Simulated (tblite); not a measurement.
# [B2PH6]− (SMILES BP[BH3-]): GFN1-xTB

What is the vertical ionisation energy of [B2PH6]− at GFN1-xTB? Input form: an ASE script.

The results are computed with tblite 0.8.0.

4 further runs of the same task are left out: 4 set aside as unsound or not needed.

## 1. Starting point

The species is [B2PH6]− (9 atoms), meant as a singlet with charge -1. SMILES: `BP[BH3-]`. The shape is that of a GFN2-xTB optimisation.

Bond lengths: B1–P2 1.809 Å, P2–B3 2.022 Å, B1–H4 1.183 Å, B1–H5 1.184 Å, P2–H6 1.389 Å, B3–H7 1.201 Å, B3–H8 1.203 Å, B3–H9 1.206 Å. Some angles: B1–P2–B3 109.4°, B1–P2–H6 101.2°, B3–P2–H6 104.6°, P2–B1–H4 119.0°, P2–B1–H5 122.6°, P2–B3–H7 106.9°, P2–B3–H8 105.4°, P2–B3–H9 107.0°, H4–B1–H5 117.9°, H7–B3–H8 112.4°.

## 2. Energy and gradient at GFN1-xTB

Contents of calc.py:

```python
import json
import numpy as np
from ase import Atoms
from tblite.ase import TBLite
from ase.units import Hartree
from ase.units import Debye

molecule = Atoms(
    symbols=["B", "P", "B", "H", "H", "H", "H", "H", "H"],
    positions=[
        [-1.048220, 0.924770, -0.958900],
        [0.653540, 0.543180, -0.478640],
        [0.663670, -1.090890, 0.712500],
        [-1.647740, 0.145020, -1.615970],
        [-1.545140, 1.981940, -0.763540],
        [0.935590, 1.601400, 0.376270],
        [1.796500, -1.247810, 1.078930],
        [0.277510, -1.994640, 0.019460],
        [-0.085710, -0.862970, 1.629880],
    ],
)
start = molecule.get_positions()

molecule.calc = TBLite(method="GFN1-xTB", charge=-1, accuracy=0.1, spin_polarization=1.0)
print(f"E: {molecule.get_potential_energy() / Hartree:.6f} Eh")
print(f"Dipole: {np.linalg.norm(molecule.get_dipole_moment()) / Debye:.4f} D")
for a, q in zip(molecule, molecule.get_charges()):
    print(f"{a.symbol}{a.index + 1} {q:+.4f}")
print("Forces (eV/angstrom):")
for a, F in zip(molecule, molecule.get_forces()):
    print(f"{a.symbol:<2} {F[0]:11.6f} {F[1]:11.6f} {F[2]:11.6f}")
json.dump(dict(energy=molecule.get_potential_energy(), forces=molecule.get_forces().tolist(), dipole=molecule.get_dipole_moment().tolist(), charges=molecule.get_charges().tolist(),
               symbols=molecule.get_chemical_symbols(), start=start.tolist(), final=molecule.positions.tolist()), open("results.json", "w"))
```

On the command line:

```sh
$ python calc.py
```

Log:

```text
------------------------------------------------------------
  cycle        total energy    energy error   density error
------------------------------------------------------------
      1     -8.762920303157  -8.8533685E+00   3.7513852E-01
      2     -8.766490930423  -3.5706273E-03   2.1803956E-01
      3     -8.586194476975   1.8029645E-01   2.0511270E-01
      4     -8.794584175558  -2.0838970E-01   1.1769070E-02
      5     -8.795387700371  -8.0352481E-04   3.7975668E-03
      6     -8.795407756071  -2.0055700E-05   6.8294120E-04
      7     -8.795408566528  -8.1045743E-07   3.5483900E-04
      8     -8.795408705052  -1.3852335E-07   8.6827092E-05
      9     -8.795408729558  -2.4506283E-08   2.1694516E-05
     10     -8.795408730591  -1.0327863E-09   7.4406376E-07
------------------------------------------------------------

 total:                                   0.009 sec
E: -8.795409 Eh
Dipole: 1.9182 D
B1 -0.0191
P2 -0.0961
B3 -0.0843
H4 -0.1349
H5 -0.1449
H6 -0.0579
H7 -0.1620
H8 -0.1512
H9 -0.1497
Forces (eV/angstrom):
B     0.041921   -0.099325    0.421569
P     0.480405   -0.403577   -0.239254
B    -0.085573    0.245623   -0.141447
H    -0.340815   -0.093223   -0.339271
H    -0.318891    0.464779   -0.255526
H     0.025636    0.332654    0.298919
H     0.255416   -0.101381    0.094069
H    -0.018965   -0.253249   -0.034123
H    -0.039134   -0.092302    0.195063
```

Run time: 0.35 s. Hardware: 1 thread of Intel Xeon at 2.70GHz, shared host.

## 3. Doublet neutral B2PH6 at the same level

Contents of geom.xyz:

```xyz
9

B     -1.048220     0.924770    -0.958900
P      0.653540     0.543180    -0.478640
B      0.663670    -1.090890     0.712500
H     -1.647740     0.145020    -1.615970
H     -1.545140     1.981940    -0.763540
H      0.935590     1.601400     0.376270
H      1.796500    -1.247810     1.078930
H      0.277510    -1.994640     0.019460
H     -0.085710    -0.862970     1.629880
```

Contents of calc.py:

```python
import json
import numpy as np
from ase.io import read
from tblite.ase import TBLite
from ase.units import kJ, mol as mol_
from ase.units import Debye

system = read("geom.xyz")
start = system.get_positions()

system.calc = TBLite(
    method="GFN1-xTB",
    charge=0,
    multiplicity=2,
    accuracy=0.1,
    spin_polarization=1.0,
    verbosity=0,
)
print(f"E: {system.get_potential_energy() / (kJ / mol_):.6f} kJ/mol")
print(f"Dipole: {np.linalg.norm(system.get_dipole_moment()) / Debye:.4f} D")
print("Charges:", np.round(system.get_charges(), 4))
print("Forces (eV/angstrom):")
for a, F in zip(system, system.get_forces()):
    print(f"{a.symbol:<2} {F[0]:11.6f} {F[1]:11.6f} {F[2]:11.6f}")
json.dump(dict(energy=system.get_potential_energy(), forces=system.get_forces().tolist(), dipole=system.get_dipole_moment().tolist(), charges=system.get_charges().tolist(),
               symbols=system.get_chemical_symbols(), start=start.tolist(), final=system.positions.tolist()), open("results.json", "w"))
```

On the command line:

```sh
$ python calc.py
```

Log:

```text
E: -22351.065196 kJ/mol
Dipole: 2.7289 D
Charges: [ 0.2045  0.0325  0.0436 -0.0655 -0.0648  0.0437 -0.0763 -0.0946 -0.023 ]
Forces (eV/angstrom):
B    -1.228759    0.487229   -1.001587
P     0.725408   -0.960959    1.635278
B     0.501180   -0.249707   -0.851307
H    -0.113980   -0.115433    0.038611
H    -0.082545    0.042813    0.178981
H     0.246815    0.224365   -0.097467
H    -0.084771   -0.008122    0.185283
H     0.012957    0.056097    0.035765
H     0.023694    0.523718   -0.123556
```

Run time: 1.6 s. Hardware: 1 thread of Intel Xeon at 2.70GHz, shared host.

## 4. Results

At GFN1-xTB:

| quantity | value |
| --- | --- |
| singlet [B2PH6]−: total energy | -8.79541 Eh |
| singlet [B2PH6]−: largest force on an atom | 0.671 eV/Å |
| doublet neutral B2PH6: total energy | -8.51307 Eh |
| doublet neutral B2PH6: dipole moment | 2.73 D |
| doublet neutral B2PH6: largest force on an atom | 2.031 eV/Å |
| vertical detachment energy (to the doublet neutral) | 7.683 eV |

In words: Removing an electron at fixed nuclei costs 7.68 eV (177 kcal/mol). The largest force (singlet [B2PH6]−) is 0.67 eV/Å: the shape isn't a stationary point for this species at this level. No empirical shift is applied, and without it xTB methods put this difference several eV too high. Mulliken charges (doublet neutral B2PH6) run from -0.09 on H8 to +0.20 on B1.
